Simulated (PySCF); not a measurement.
Species: ethylisocyanate, C₃H₅NO.
Z-matrix (Å and degrees, PBE0-D3(BJ)/def2-SVP geometry), rows numbered from 1:
```
C 
C   1  1.5192
N   2  1.4255  1  113.40
C   3  1.1961  2  147.09  1   -27.30
O   4  1.1729  3  174.35  2   179.47
H   1  1.1002  2  110.28  3  -179.57
H   1  1.1002  2  110.87  3   -59.71
H   1  1.1006  2  110.98  3    60.62
H   2  1.1017  1  110.16  3   121.17
H   2  1.1037  1  110.27  3  -122.09
```

Linear response at PBE0/def2-SVPD (PySCF, frozen core in the response, non-relativistic).

Static isotropic polarisability: 47.17 au (6.99 Å³), principal values 36.1, 40.2, 65.2 au.

(1) What is the polarisability at 1064 nm and at the sodium D line?

(2) What is the isotropic C6 coefficient between two such molecules, C6 = (3/π)∫α(iω)² dω?

(3) Which effective excitation energy ω̄ makes London's formula C6 = (3/4)α²ω̄ exact here?

(4) How anisotropic is the static polarisability, by Δα² = ½[(α1 − α2)² + (α2 − α3)² + (α3 − α1)²]?

(5) The lowest 6 singlets have (eV, f): 6.63, 0.001; 7.25, 0.005; 7.42, 0.004; 7.80, 0.008; 8.05, 0.005; 8.17, 0.007. What share of the static polarisability do they carry in the sum over states α = Σ f/ω²?

(6) What molar refraction at the D line follows from R = (4π/3)·N_A·α′, with α′ the polarisability volume?

(7) What three-body coefficient follows from the one-pole estimate C9 = (3/4)·α·C6?

Results:

(1) 47.50 au at 1064 nm (+0.7 %), 48.27 au at 589.3 nm (+2.3 %). The rise at 589.3 nm is 3.34 times that at 1064 nm; a pure ω² law gives 3.26. The lowest singlet lies at 187 nm, shorter than both wavelengths.

(2) 984.8 au (Eh·bohr⁶) by a ten-point quadrature over imaginary frequencies, which is 588 eV·Å⁶ or 56.8 J·nm⁶/mol.

(3) ω̄ = 4·C6/(3α²) = 0.590 Eh = 16.1 eV. A one-pole form α(ω) = α/(1 − ω²/ω̄²) fitted to the 1064 nm value gives 14.0 eV.

(4) Δα = 27.2 au, or 0.58 of the isotropic value.

(5) 0.37 au, 0.8 % of α; the largest term, 0.10 au, is that of the state at 7.80 eV. Their oscillator strengths add up to 0.03. Higher states carry the rest.

(6) α′ = 7.15 Å³ gives R = 18.04 cm³/mol, for isolated, non-vibrating species.

(7) 34800 au. This is an estimate from the two numbers above, not a computed integral.

One conformer stands for the species.

Run time: the TDDFT PBE0/def2-SVPD run behind this (10 atoms in its input) took 12 s (wall time) on one thread of Arm Neoverse V2, with a peak memory of 0.65 GiB. The host was shared with other jobs, which can slow a run.
